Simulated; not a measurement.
Born–Oppenheimer molecular dynamics of BClFH$_{3}$ (6 atoms, charge 0, multiplicity 1). It starts at the highest image of a converged band, a first-order saddle point between two minima.

These are results of RKS r2SCAN-D4/def2-SVP, not measurements.

```yaml
ensemble: NVE (velocity Verlet)
time_step: 0.5 fs
steps_asked: 200
starting_velocities_drawn_for: 100 K
seed: 5154
```

Frames 2.5 fs apart, positions in Å, forces in eV/Å.

Velocities at 25 fs (Å/ps):

```
B 1.91 11.32 6.35
F -0.16 2.25 -5.27
H -7.46 4.15 13.91
H -11.11 -6.60 -3.11
Cl -0.28 -3.47 0.03
H 10.89 -39.46 19.37
```

```xyz
6
Properties=species:S:1:pos:R:3:forces:R:3 time_fs=25 energy_less_start_eV=-0.229 T=544
B 0.010 -0.115 0.108 -0.37 0.92 0.11
F 0.009 0.164 1.497 -0.14 0.71 -0.29
H 1.044 0.112 -0.445 0.27 -0.05 -0.12
H -1.050 -0.019 -0.478 0.14 0.02 0.24
Cl 0.072 -2.183 0.545 0.10 -1.38 -0.32
H 0.057 -1.456 1.633 0.00 -0.22 0.38
6
Properties=species:S:1:pos:R:3:forces:R:3 time_fs=27.5 energy_less_start_eV=-0.296 T=674
B 0.013 -0.085 0.124 -1.12 0.60 -0.20
F 0.008 0.171 1.484 -0.17 0.89 0.20
H 1.039 0.122 -0.417 0.62 0.04 -0.39
H -1.069 -0.034 -0.476 0.55 0.10 0.41
Cl 0.071 -2.192 0.545 0.13 -1.28 -0.04
H 0.084 -1.562 1.690 0.00 -0.35 0.02
6
Properties=species:S:1:pos:R:3:forces:R:3 time_fs=30 energy_less_start_eV=-0.383 T=841
B 0.010 -0.051 0.139 -0.23 0.38 -0.75
F 0.007 0.180 1.471 -0.19 1.05 0.83
H 1.066 0.134 -0.411 0.05 -0.01 -0.17
H -1.058 -0.044 -0.452 0.23 0.20 0.16
Cl 0.071 -2.204 0.545 0.15 -1.21 0.26
H 0.111 -1.689 1.748 -0.01 -0.40 -0.33
6
Properties=species:S:1:pos:R:3:forces:R:3 time_fs=32.5 energy_less_start_eV=-0.423 T=919
B 0.006 -0.014 0.150 1.04 0.18 -1.10
F 0.005 0.194 1.461 -0.15 1.12 1.43
H 1.095 0.146 -0.414 -0.56 -0.04 0.12
H -1.035 -0.042 -0.419 -0.46 0.23 -0.31
Cl 0.071 -2.219 0.545 0.14 -1.29 0.15
H 0.138 -1.838 1.788 -0.01 -0.21 -0.29
6
Properties=species:S:1:pos:R:3:forces:R:3 time_fs=35 energy_less_start_eV=-0.463 T=996
B 0.007 0.023 0.154 0.99 -0.03 -1.22
F 0.003 0.210 1.455 -0.09 1.11 1.74
H 1.095 0.155 -0.411 -0.49 0.02 0.08
H -1.036 -0.026 -0.403 -0.51 0.23 -0.41
Cl 0.071 -2.235 0.545 0.10 -1.33 -0.14
H 0.164 -2.001 1.812 0.00 0.01 -0.06
6
Properties=species:S:1:pos:R:3:forces:R:3 time_fs=37.5 energy_less_start_eV=-0.512 T=1090
B 0.014 0.060 0.152 -0.43 -0.21 -0.96
F 0.001 0.230 1.455 -0.03 1.01 1.55
H 1.068 0.166 -0.406 0.20 0.11 -0.24
H -1.063 0.004 -0.409 0.18 0.22 -0.08
Cl 0.071 -2.253 0.545 0.09 -1.25 -0.11
H 0.191 -2.163 1.831 0.00 0.11 -0.15
6
Properties=species:S:1:pos:R:3:forces:R:3 time_fs=40 energy_less_start_eV=-0.528 T=1123
B 0.018 0.096 0.145 -1.30 -0.22 -0.32
F -0.002 0.253 1.459 0.04 0.85 0.88
H 1.052 0.183 -0.413 0.63 0.13 -0.40
H -1.082 0.046 -0.421 0.59 0.17 0.14
Cl 0.072 -2.274 0.546 0.09 -1.14 0.11
H 0.217 -2.319 1.840 -0.04 0.20 -0.41
6
Properties=species:S:1:pos:R:3:forces:R:3 time_fs=42.5 energy_less_start_eV=-0.570 T=1202
B 0.015 0.130 0.136 -0.49 -0.03 0.24
F -0.004 0.279 1.467 0.10 0.67 0.05
H 1.069 0.208 -0.443 0.09 0.06 -0.01
H -1.069 0.098 -0.425 0.28 0.07 0.03
Cl 0.072 -2.297 0.546 0.06 -1.04 0.03
H 0.241 -2.462 1.826 -0.04 0.27 -0.35
6
Properties=species:S:1:pos:R:3:forces:R:3 time_fs=45 energy_less_start_eV=-0.565 T=1193
B 0.010 0.165 0.128 0.79 0.18 0.80
F -0.007 0.307 1.474 0.13 0.49 -0.66
H 1.090 0.236 -0.472 -0.52 -0.03 0.42
H -1.041 0.155 -0.429 -0.39 -0.03 -0.24
Cl 0.073 -2.321 0.546 -0.02 -0.86 -0.35
H 0.263 -2.590 1.792 0.01 0.24 0.03
6
Properties=species:S:1:pos:R:3:forces:R:3 time_fs=47.5 energy_less_start_eV=-0.564 T=1192
B 0.009 0.201 0.125 0.81 0.30 1.14
F -0.009 0.337 1.480 0.11 0.34 -1.10
H 1.085 0.263 -0.478 -0.43 -0.06 0.45
H -1.034 0.209 -0.445 -0.47 -0.09 -0.18
Cl 0.074 -2.347 0.546 -0.06 -0.68 -0.52
H 0.285 -2.704 1.760 0.04 0.18 0.22
6
Properties=species:S:1:pos:R:3:forces:R:3 time_fs=50 energy_less_start_eV=-0.584 T=1230
B 0.012 0.238 0.128 -0.46 0.32 1.13
F -0.010 0.367 1.482 0.08 0.25 -1.19
H 1.056 0.287 -0.459 0.28 -0.05 0.09
H -1.050 0.259 -0.470 0.13 -0.12 0.23
Cl 0.074 -2.374 0.544 -0.03 -0.63 -0.24
H 0.310 -2.806 1.738 0.00 0.24 -0.03
6
Properties=species:S:1:pos:R:3:forces:R:3 time_fs=52.5 energy_less_start_eV=-0.588 T=1238
B 0.012 0.277 0.137 -1.18 0.27 0.83
F -0.011 0.399 1.480 0.02 0.21 -0.89
H 1.043 0.307 -0.434 0.73 -0.04 -0.18
H -1.061 0.301 -0.482 0.46 -0.13 0.47
Cl 0.075 -2.402 0.543 0.01 -0.61 -0.02
H 0.334 -2.894 1.715 -0.04 0.29 -0.21
```

Of the whole run (100 fs, mean temperature of the second half 1301 K): The conserved energy stayed within 0.066 meV per atom of its start (net change 0.0063 meV per atom), so the integration is sound. The kinetic energy rose, since the run started high on the potential surface and went downhill. It ends in pieces (BFH2 + ClH), so much of that is their flight and rotation, not heat. A run of 0.1 ps of so small a system gives no equilibrium averages. The orbitals stay closed-shell, which can raise the energy where a bond breaks towards radicals; this wasn't checked here.

Time of the run: 8 min on 1 thread of Arm Neoverse V1, on a shared host, peak memory 0.11 GiB.
